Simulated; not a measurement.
Job for the program: R-CCSD(T)/aug-cc-pV(D+d)Z on CH4 (SMILES C) with ghost functions. Files ending in .json are basis or fitting sets from the Basis Set Exchange.

Input:
```yaml
crystal:
  periodic: [false, false, false]
  atoms:
    - {symbol: C, position_ang: [0.08600622, 0.02345544, -0.02055014]}
    - {symbol: H, position_ang: [1.15752366, -0.17339939, 0.00099563]}
    - {symbol: H, position_ang: [-0.19272529, 0.62391864, 0.84378367]}
    - {symbol: H, position_ang: [-0.16274502, 0.56100141, -0.93448626]}
    - {symbol: H, position_ang: [-0.45702659, -0.92108159, 0.00033043]}
basis:
  gaussian:
    orbitals: aug-cc-pV_D+d_Z.json
    ghost_atoms:
      - {symbol: C, position_ang: [0.80765029, -0.84884394, 3.45746321]}
      - {symbol: Cl, position_ang: [-0.09440026, 0.64005211, 3.89387009]}
      - {symbol: H, position_ang: [1.72305566, -0.55690838, 2.95217775]}
      - {symbol: H, position_ang: [1.02999050, -1.39177102, 4.37103409]}
      - {symbol: H, position_ang: [0.18402824, -1.44444949, 2.79830961]}
magnetization: {spin_polarized: false}
correlation: {method: ccsd_t, electrons: outside_noble_gas}
scf: {lower_state_search: off}
```

**Question.** Give the final energy of this run.

**Answer.** -40.3959 hartree (reference determinant -40.1998, T1 diagnostic 0.007).

**Question.** How many basis functions does it have, and what does it roughly cost on one machine?

**Answer.** 141 functions; roughly 12 core-seconds.
